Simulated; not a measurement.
Input file:

```yaml
crystal:
  periodic: [false, false, false]
  atoms:
    - {symbol: Si, position_ang: [0.000000, 0.000000, 1.985203]}
    - {symbol: Al, position_ang: [0.000000, 0.000000, -0.368601]}
    - {symbol: H, position_ang: [0.000000, 0.000000, -1.616601]}
basis:
  gaussian: {orbitals: 6-31G}
magnetization: {spin_polarized: true, initial_magnetization: 0}
hamiltonian: {pseudopotentials: {relativity: none}}
correlation: {method: ccsd, electrons: valence}
```

```sh
$ dft run in.yaml --threads 1 --pin off --events-out ev --progress --plain --max-ram 2393MiB
```

Log:

```
310 factors; integrals over basis functions are off by at most 1.7e-4 eV
mean field evaluation 1: about -14454.2160 eV, gradient 5.2e0 eV
mean field evaluation 2: about -14454.2186 eV, gradient 5.2e0 eV
mean field evaluation 4: about -14454.5832 eV, gradient 6.5e-1 eV
mean field evaluation 8: about -14454.5943 eV, gradient 6.0e-3 eV
mean field evaluation 16: about -14454.6407 eV, gradient 3.9e-1 eV
mean field evaluation 32: about -14455.1975 eV, gradient 7.3e-1 eV
mean field evaluation 64: about -14454.7251 eV, gradient 5.6e-2 eV
mean field evaluation 96: about -14454.5943 eV, gradient 8.6e-5 eV
mean field evaluation 128: about -14453.6694 eV, gradient 1.9e-1 eV
mean field evaluation 160: about -14453.7773 eV, gradient 5.7e-6 eV
...
mean field evaluation 1504: about -14449.0793 eV, gradient 1.0e1 eV
mean field evaluation 1536: about -14450.7590 eV, gradient 4.7e-4 eV
mean field evaluation 1568: about -14455.2798 eV, gradient 1.9e-2 eV
mean field evaluation 1600: about -14455.2799 eV, gradient 1.2e-2 eV
mean field evaluation 1632: about -14454.1844 eV, gradient 5.2e0 eV
mean field evaluation 1664: about -14455.2773 eV, gradient 1.7e-1 eV
mean field evaluation 1696: about -14454.6747 eV, gradient 2.1e-2 eV
mean field evaluation 1728: about -14454.6402 eV, gradient 4.7e-4 eV
mean field evaluation 1760: about -14453.5840 eV, gradient 2.3e-1 eV
mean field -14455.27990485 eV, -531.2217383625 hartree, gradient 2.8e-6 eV, S^2 1.000003; 25 other end points of the search recorded, 0 dependent functions left out
determinant -14455.27990485 eV, -531.2217383625 hartree, with singles and doubles -14457.59577013 eV, -531.3068448420 hartree
determinant -14454.67474153 eV, -531.1994990207 hartree, with singles and doubles -14457.18236630 eV, -531.2916525315 hartree
determinant -14454.64018783 eV, -531.1982291957 hartree, with singles and doubles -14457.13148913 eV, -531.2897828297 hartree
determinant -14454.59433170 eV, -531.1965440141 hartree, with singles and doubles -14457.18400319 eV, -531.2917126861 hartree
determinant -14453.77730777 eV, -531.1665189384 hartree, with singles and doubles -14456.26291931 eV, -531.2578634778 hartree
determinant -14453.67168570 eV, -531.1626373989 hartree, with singles and doubles -14456.26127173 eV, -531.2578029301 hartree
determinant -14453.56951983 eV, -531.1588828723 hartree, with singles and doubles -14456.26529679 eV, -531.2579508486 hartree
determinant -14452.36172099 eV, -531.1144970839 hartree, with singles and doubles -14454.28265188 eV, -531.1850899919 hartree
determinant -14452.30692943 eV, -531.1124835311 hartree, with singles and doubles -14455.02881394 eV, -531.2125109419 hartree
determinant -14455.27990485 eV, -531.2217383625 hartree, with singles and doubles -14457.63279143 eV, -531.3082053496 hartree
determinant -14454.67474153 eV, -531.1994990207 hartree, with singles and doubles -14457.18490359 eV, -531.2917457751 hartree
determinant -14454.64018783 eV, -531.1982291957 hartree, with singles and doubles -14457.18283435 eV, -531.2916697320 hartree
determinant -14454.59433170 eV, -531.1965440141 hartree, with singles and doubles -14457.18577769 eV, -531.2917778977 hartree
10 core orbitals not correlated: weight in the atoms' cores, before any rotation towards them, 1.000 or more for the frozen orbitals, at most 0.000 for the correlated occupied ones
reference -14455.27990485 eV, -531.2217383625 hartree; 4, 4 occupied and 14, 14 virtual orbitals, 310 factors
second order -1.68939946 eV of doubles, -0.00000000 eV of singles
cycle   1  -2.35288781 eV  change   -1.2e-6 eV  update   3.6e-6
WARN: the results are in doubt because among natural orbitals full CI differs from the method by +0.329 eV
Total energy: -14457.63279266 eV, -531.3082053947 hartree
In doubt: among natural orbitals full CI differs from the method by +0.329 eV
```

Ran on 1 thread of Arm Neoverse V2, shared host: 3.1 s wall, 0.07 GiB peak host memory.
